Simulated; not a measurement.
# BHO (singlet): trial inputs and their diagnosis at distance B1–O2 = 1.579 Å

2 inputs are run for BHO (singlet) as typed; the log has to tell whether the result can be used and what must change.

The runs use an electronic-structure code, Gaussian basis; the settings change from run to run.

24 further runs of the same task are left out: 8 for a known fault of the program, 13 that didn't finish, 3 set aside as unsound or not needed. Runs told in other sessions of the task aren't counted.

### Step 1. What is computed

The geometry derives from a PBE0/def2-TZVP stationary point (not a proven minimum). One bond is set to the value named and the two fragments are kept rigid.

3 atoms, charge 0, spin multiplicity 1.

Atoms are counted from 1 here; the program's logs count them from 0.

Bond lengths: B1–O2 1.579 Å, O2–H3 0.952 Å. Angles: B1–O2–H3 180.0°.

### Step 2. Input 1

in.yaml reads:

```yaml
crystal:
  periodic: [false, false, false]
  atoms:
    - {symbol: B, position_ang: [0.000000, 0.000000, 1.370078]}
    - {symbol: O, position_ang: [0.000000, 0.000000, -0.208922]}
    - {symbol: H, position_ang: [0.000000, 0.000000, -1.161157]}
basis:
  gaussian: {orbitals: x2c-TZVPPall, point_charges: [{charge: 1.00, position_ang: [3.569, -0.115, 0.208]}]}
magnetization: {spin_polarized: false}
correlation: {method: ccsd(t), electrons: valence}
```

Started as:

```console
> dft run in.yaml --threads 1 --pin off --events-out ev --progress --plain --max-ram 2393MiB
```

Output:

```text
Error: YAML parse error: error: line 10 column 23: unknown variant `ccsd(t)`, expected one of mp2, rpa, ccsd, ccsd_t, bccd, bccd_t, ccsdt, ccsdt_q, ccsdt_q_b, ccsdtq, fci, sc_nevpt2, fic_nevpt4_sd, fic_mrcisd_q, fic_mrcisd_q_relaxed
  --> <input>:10:23
   |
 8 |   gaussian: {orbitals: x2c-TZVPPall, point_charges: [{charge: 1.00, position_ang: [3.56…
 9 | magnetization: {spin_polarized: false}
10 | correlation: {method: ccsd(t), electrons: valence}
   |                       ^ unknown variant `ccsd(t)`, expected one of mp2, rpa, ccsd, ccsd_t, bccd, bccd_t, ccsdt, ccsdt_q, ccsdt_q_b, ccsdtq, fci, sc_nevpt2, fic_nevpt4_sd, fic_mrcisd_q, fic_mrcisd_q_relaxed
```

Run time: 0.03 s. Hardware: 1 thread of Intel Xeon at 2.60GHz, shared host.

**Diagnosis.** The run was refused. The method's name isn't one that the program knows. To mend it, name one from the list in the message.

### Step 3. Input 2

in.yaml reads:

```yaml
crystal:
  periodic: [false, false, false]
  atoms:
    - {symbol: B, position_ang: [0.000000, 0.000000, 1.370078]}
    - {symbol: O, position_ang: [0.000000, 0.000000, -0.208922]}
    - {symbol: H, position_ang: [0.000000, 0.000000, -1.161157]}
basis:
  gaussian: {orbitals: "6-31G*"}
correlation: {active_space: {window: {electrons: 2, orbitals: 2}, states: [{multiplicity: 1, weights: []}]}}
```

Launched as before.

Output:

```text
Error: set 0 has no weights, but each of its states needs one positive weight
```

It took 0.03 s on 1 thread of Intel Xeon at 2.60GHz, shared host.

What is wrong: The run was refused. The list of states asked for (weights, spin or count) can't be met. Fix: mend what the message names.

### Step 4. Summary

```csv
input,level,ended,cause,time
1,'ccsd(t)'/x2c-TZVPPall,refused,the method's name isn't one that the program knows,0.03 s
2,"CASSCF(2,2)/6-31G*",refused,"the list of states asked for (weights, spin or count) can't be met",0.03 s
```

2 refused.
